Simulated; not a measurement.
HgO (Pnma, No. 62), treated with dielectric-dependent PBEsol hybrid (PAW).

Settings: plane-wave cutoff 460 eV, 4×4×6 k mesh (along the axes of the cell as run), Fermi–Dirac smearing 0.01 eV, scalar-relativistic PAW data made under PBE.

Cell (relaxed with PBEsol):

```cif
data_Hg4O4
_chemical_formula_sum 'Hg4 O4'
_space_group_name_H-M_alt 'P 1'
_space_group_IT_number 1
_cell_length_a 6.61387
_cell_length_b 5.55602
_cell_length_c 3.58065
_cell_angle_alpha 90.000
_cell_angle_beta 90.000
_cell_angle_gamma 90.000
loop_
_space_group_symop_operation_xyz
  'x, y, z'
loop_
_atom_site_label
_atom_site_type_symbol
_atom_site_fract_x
_atom_site_fract_y
_atom_site_fract_z
_atom_site_occupancy
Hg1 Hg 0.61496 0.75000 0.74716 1
Hg2 Hg 0.38504 0.25000 0.25284 1
Hg3 Hg 0.88504 0.25000 0.24716 1
Hg4 Hg 0.11496 0.75000 0.75284 1
O1 O 0.86345 0.75000 0.07708 1
O2 O 0.13655 0.25000 0.92292 1
O3 O 0.63655 0.25000 0.57708 1
O4 O 0.36345 0.75000 0.42292 1
```

Task: Give the computed band gap, smallest direct gap on the k points sampled and Γ–Γ gap.

Result: 
- band gap: 2.55 eV
- smallest direct gap on the k points sampled: 3.05 eV
- Γ–Γ gap: 3.40 eV

Note: cell and atoms aren't relaxed at this level (largest force component 0.25 eV/Å, pressure -1.9 GPa); the cell has widely spaced layers and the level no dispersion term, so their spacing and the moduli can rest on weak binding.

Spin–orbit coupling is not included.

Computed values are for the static lattice.

The program is an electronic-structure code.
